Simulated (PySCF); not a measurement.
Isomers of C3H4O2, one conformer each; single-point electronic energies without zero-point terms and without any empirical dispersion term.

All values: PBE0/pcSseg-1 (PySCF, non-relativistic), each on one gas-phase PBE0-D3(BJ)/def2-SVP geometry that isn't relaxed in the solvent. The solvent is an IEF-PCM continuum (Bondi radii, 1.10 Å for H, scaled by 1.2). Only the electrostatic response of the medium enters.

```csv
isomer,"relative energy, gas (kJ/mol)",dipole (D)
`O=C1CCO1` (β–propiolactone),0.0,4.29
`C=C(O)C=O` (2-hydroxyprop-2-enal),43.9,1.93
```

Problem. How do the relative energies look in chloroform (ε = 4.711)?

Solution. 
| isomer | relative energy, solvent (kJ/mol) | E(solvent) − E(gas) (kJ/mol) | dipole in solvent (D) |
| --- | --- | --- | --- |
| `O=C1CCO1` (β–propiolactone) | 0.0 | -22.5 | 5.07 |
| `C=C(O)C=O` (2-hydroxyprop-2-enal) | 49.8 | -16.5 | 2.39 |

The order is unchanged. Conformers: `[CH2:1]=[C:2]([OH:3])[CH:4]=[O:5]` with C1–C2–O3–H 180°, C1–C2–C4–O5 180°. `O=C1CCO1` (β–propiolactone) gains most from the continuum, and it has the largest gas-phase dipole. The gains span 6.0 kJ/mol, the gas-phase energies 43.9 kJ/mol.

Timing: 4 timed runs behind this (PBE0/pcSseg-1 NMR shielding; inputs of 9 atoms) needed 5.9 to 17 s of wall time each, on one thread of Arm Neoverse V1 (where recorded). Some hosts were shared with other jobs, which can slow a run.
